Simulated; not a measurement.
## Molecular dynamics of BH6N2

Input:

```yaml
crystal:
  periodic: [false, false, false]
  atoms:
    - { symbol: B, position_ang: [0.00249, -0.011352, -0.150941] }
    - { symbol: H, position_ang: [-0.002457, -0.461523, 1.406465] }
    - { symbol: "N", position_ang: [1.266884, 0.085541, -0.768233] }
    - { symbol: H, position_ang: [2.126586, -0.098847, -0.260624] }
    - { symbol: H, position_ang: [1.424763, 0.356569, -1.740778] }
    - { symbol: "N", position_ang: [-1.263769, 0.226466, -0.723832] }
    - { symbol: H, position_ang: [-2.123687, 0.117564, -0.195191] }
    - { symbol: H, position_ang: [-1.422469, 0.498618, -1.696091] }
    - { symbol: H, position_ang: [-0.008341, -0.713036, 2.259223] }
magnetization:
  spin_polarized: true
  initial_magnetization: 1
basis:
  gaussian: { orbitals: "6-31G*" }
hamiltonian:
  xc: pbe
md:
  timestep: 0.5
  n_steps: 200
  ensemble: nve
  temperature: 100.0
  initial_velocities: maxwell_boltzmann
  seed: 5538
```

Command:

```bash
$ dft run input.yaml --threads 1 --pin off --max-ram 2048MiB --backend cpu --events-out ev --progress --plain --runs-dir out
```

It starts at the highest image of a converged band, a first-order saddle point between two minima.

Output, in part (one step line in 7, the closing report, with atoms numbered from 0):

```
md step     0: t =     0.00 fs  T =   100.0 K  F+E_penalty+E_count = -3747.90971010 eV  E_kin = 0.090482 eV  conserved = -3747.81922810 eV  (28 SCF iters)
md step     7: t =     3.50 fs  T =    78.2 K  F+E_penalty+E_count = -3747.88987212 eV  E_kin = 0.070774 eV  conserved = -3747.81909830 eV  (32 SCF iters)
md step    14: t =     7.00 fs  T =    52.2 K  F+E_penalty+E_count = -3747.86623353 eV  E_kin = 0.047259 eV  conserved = -3747.81897415 eV  (26 SCF iters)
md step    21: t =    10.50 fs  T =    54.1 K  F+E_penalty+E_count = -3747.86801640 eV  E_kin = 0.048957 eV  conserved = -3747.81905937 eV  (26 SCF iters)
md step    28: t =    14.00 fs  T =    69.0 K  F+E_penalty+E_count = -3747.88163853 eV  E_kin = 0.062468 eV  conserved = -3747.81917042 eV  (32 SCF iters)
md step    35: t =    17.50 fs  T =    73.7 K  F+E_penalty+E_count = -3747.88575180 eV  E_kin = 0.066646 eV  conserved = -3747.81910551 eV  (25 SCF iters)
md step    42: t =    21.00 fs  T =    74.6 K  F+E_penalty+E_count = -3747.88646800 eV  E_kin = 0.067473 eV  conserved = -3747.81899495 eV  (26 SCF iters)
md step    49: t =    24.50 fs  T =    92.1 K  F+E_penalty+E_count = -3747.90239688 eV  E_kin = 0.083355 eV  conserved = -3747.81904140 eV  (25 SCF iters)
md step    56: t =    28.00 fs  T =   127.8 K  F+E_penalty+E_count = -3747.93476242 eV  E_kin = 0.115598 eV  conserved = -3747.81916455 eV  (31 SCF iters)
md step    63: t =    31.50 fs  T =   158.5 K  F+E_penalty+E_count = -3747.96260149 eV  E_kin = 0.143457 eV  conserved = -3747.81914440 eV  (29 SCF iters)
md step    70: t =    35.00 fs  T =   172.8 K  F+E_penalty+E_count = -3747.97540690 eV  E_kin = 0.156382 eV  conserved = -3747.81902466 eV  (26 SCF iters)
md step    77: t =    38.50 fs  T =   188.0 K  F+E_penalty+E_count = -3747.98911510 eV  E_kin = 0.170074 eV  conserved = -3747.81904073 eV  (25 SCF iters)
md step    84: t =    42.00 fs  T =   207.9 K  F+E_penalty+E_count = -3748.00727388 eV  E_kin = 0.188108 eV  conserved = -3747.81916561 eV  (32 SCF iters)
md step    91: t =    45.50 fs  T =   210.9 K  F+E_penalty+E_count = -3748.00994519 eV  E_kin = 0.190783 eV  conserved = -3747.81916214 eV  (32 SCF iters)
md step    98: t =    49.00 fs  T =   197.7 K  F+E_penalty+E_count = -3747.99790084 eV  E_kin = 0.178868 eV  conserved = -3747.81903326 eV  (26 SCF iters)
md step   105: t =    52.50 fs  T =   193.1 K  F+E_penalty+E_count = -3747.99373650 eV  E_kin = 0.174731 eV  conserved = -3747.81900528 eV  (26 SCF iters)
md step   112: t =    56.00 fs  T =   205.4 K  F+E_penalty+E_count = -3748.00501666 eV  E_kin = 0.185878 eV  conserved = -3747.81913823 eV  (32 SCF iters)
md step   119: t =    59.50 fs  T =   209.6 K  F+E_penalty+E_count = -3748.00884777 eV  E_kin = 0.189664 eV  conserved = -3747.81918394 eV  (32 SCF iters)
md step   126: t =    63.00 fs  T =   188.1 K  F+E_penalty+E_count = -3747.98924178 eV  E_kin = 0.170198 eV  conserved = -3747.81904367 eV  (29 SCF iters)
md step   133: t =    66.50 fs  T =   166.4 K  F+E_penalty+E_count = -3747.96954645 eV  E_kin = 0.150569 eV  conserved = -3747.81897748 eV  (25 SCF iters)
md step   140: t =    70.00 fs  T =   166.3 K  F+E_penalty+E_count = -3747.96958681 eV  E_kin = 0.150480 eV  conserved = -3747.81910717 eV  (26 SCF iters)
md step   147: t =    73.50 fs  T =   169.0 K  F+E_penalty+E_count = -3747.97205956 eV  E_kin = 0.152870 eV  conserved = -3747.81918921 eV  (26 SCF iters)
md step   154: t =    77.00 fs  T =   156.5 K  F+E_penalty+E_count = -3747.96072180 eV  E_kin = 0.141646 eV  conserved = -3747.81907607 eV  (25 SCF iters)
md step   161: t =    80.50 fs  T =   145.8 K  F+E_penalty+E_count = -3747.95088819 eV  E_kin = 0.131887 eV  conserved = -3747.81900163 eV  (25 SCF iters)
md step   168: t =    84.00 fs  T =   151.0 K  F+E_penalty+E_count = -3747.95575312 eV  E_kin = 0.136635 eV  conserved = -3747.81911784 eV  (25 SCF iters)
md step   175: t =    87.50 fs  T =   159.2 K  F+E_penalty+E_count = -3747.96326629 eV  E_kin = 0.144084 eV  conserved = -3747.81918198 eV  (25 SCF iters)
md step   182: t =    91.00 fs  T =   157.8 K  F+E_penalty+E_count = -3747.96187441 eV  E_kin = 0.142790 eV  conserved = -3747.81908450 eV  (25 SCF iters)
md step   189: t =    94.50 fs  T =   144.4 K  F+E_penalty+E_count = -3747.94963052 eV  E_kin = 0.130645 eV  conserved = -3747.81898546 eV  (24 SCF iters)
md step   196: t =    98.00 fs  T =   137.7 K  F+E_penalty+E_count = -3747.94367645 eV  E_kin = 0.124629 eV  conserved = -3747.81904717 eV  (25 SCF iters)
md step   200: t =   100.00 fs  T =   139.3 K  F+E_penalty+E_count = -3747.94512422 eV  E_kin = 0.126078 eV  conserved = -3747.81904593 eV  (29 SCF iters)
Total energy: -3747.94515313 eV, -137.7344439290 hartree
Atom 0 at     0.000832    -0.271242    -0.416823 Å, force    -0.407841    -0.234646     0.505672 eV/Å
Atom 1 at    -0.101674    -0.480884     4.098408 Å, force    -0.002033    -0.008596     0.034922 eV/Å
Atom 2 at     1.247274     0.159304    -0.863767 Å, force     0.475555     0.139389    -0.274425 eV/Å
Atom 3 at     2.102949    -0.280930    -0.553060 Å, force     0.217330     0.045130    -0.097479 eV/Å
Atom 4 at     1.363836     0.911452    -1.550665 Å, force     0.186736    -0.064879     0.077951 eV/Å
Atom 5 at    -1.227972     0.300693    -0.783572 Å, force    -0.878612    -0.072912    -0.073698 eV/Å
Atom 6 at    -2.138504    -0.050355    -0.459271 Å, force     0.530877     0.161087    -0.213153 eV/Å
Atom 7 at    -1.304054     0.923510    -1.594636 Å, force    -0.124284     0.027171     0.087127 eV/Å
Atom 8 at    -0.135305    -0.592769     4.841267 Å, force     0.002272     0.008256    -0.046917 eV/Å
Dipole moment:     0.011770     0.190539    -0.292951 e Å
```

All steps were run. The conserved energy stayed within 0.029 meV per atom of its start (net change 0.02 meV per atom), so the integration is sound. The kinetic energy rose, since the run started high on the potential surface and went downhill. It ends in pieces (BH4N2 + H2), so much of that is their flight and rotation, not heat. A run of 0.1 ps of so small a system gives no equilibrium averages.

Between its relaxed ends the band would form H2–H9 and break B1–H2. These pairs go: H2–H9 0.89 → 0.75 Å, B1–H2 1.62 → 4.52 Å. In the last frame they stand as after the step (other bonds may differ from the relaxed reactants and products). It ends as BH4N2 + H2. Pairs count as bonded within 1.25 times the sum of covalent radii (0.12 Å more for H–H).

Last frame:

```xyz
9
Properties=species:S:1:pos:R:3
B 0.001 -0.271 -0.417
H -0.102 -0.481 4.098
N 1.247 0.159 -0.864
H 2.103 -0.281 -0.553
H 1.364 0.911 -1.551
N -1.228 0.301 -0.784
H -2.139 -0.050 -0.459
H -1.304 0.923 -1.595
H -0.135 -0.593 4.841
```

The run took 5.7 min on 1 thread of Arm Neoverse V2 (shared host), peak memory 0.12 GiB.
